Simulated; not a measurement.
Reaction (substitution at a C–C bond): `N=C(O)CCO` + HCl → `N=C(O)Cl` + ethanol

Gas-phase electronic energies from the program, PBE0-D4/def2-TZVP geometries. CBS: MP2 limit from def2 TZ/QZ plus the TZ coupled-cluster correction, frozen cores. This one scheme is used for every species. One conformer a species, not always the lowest.

```json
{"level": "HF/def2-TZVPP", "ΔE (kJ/mol)": "35.2"}
{"level": "CCSD/def2-TZVPP", "ΔE (kJ/mol)": "43.2"}
```

(1) What does CCSD(T)/CBS give? (An estimate is asked.)

Largest T1 diagnostic among the species: 0.013.

## Answers

(1) The calculation gave: +40.9 kJ/mol. The listed levels differ from it by -5.7, 2.3 kJ/mol.

From PBE to PBE0 (25 % exact exchange), in def2-TZVPP and without D4, ΔE moves by +7.1 kJ/mol. The D4 term adds +6.5 kJ/mol with B3LYP and +3.9 kJ/mol with PBE0; it sums over pairs of atoms, weighted by their polarisabilities, and B3LYP, whose exchange is more repulsive, gets the larger term.

B3LYP here is the variant with VWN-RPA as its local correlation; programs differ in this.

CCSD(T)/CBS has its own doubt, a few kJ/mol and more with outer-core shells, so smaller differences from it don't rank the levels.

Wall times of runs on species here (2 to 13 atoms): PBE0-D4/def2-TZVPP single point (4 runs), 0.2 to 3.3 s each on 2 to 4 threads; PBE0-D4/def2-TZVP vibrational analysis (3 runs), 1.5 to 63 s each on 2 threads. The processor was Arm Neoverse V1 (where recorded). Some hosts were shared, and the program was a development build.
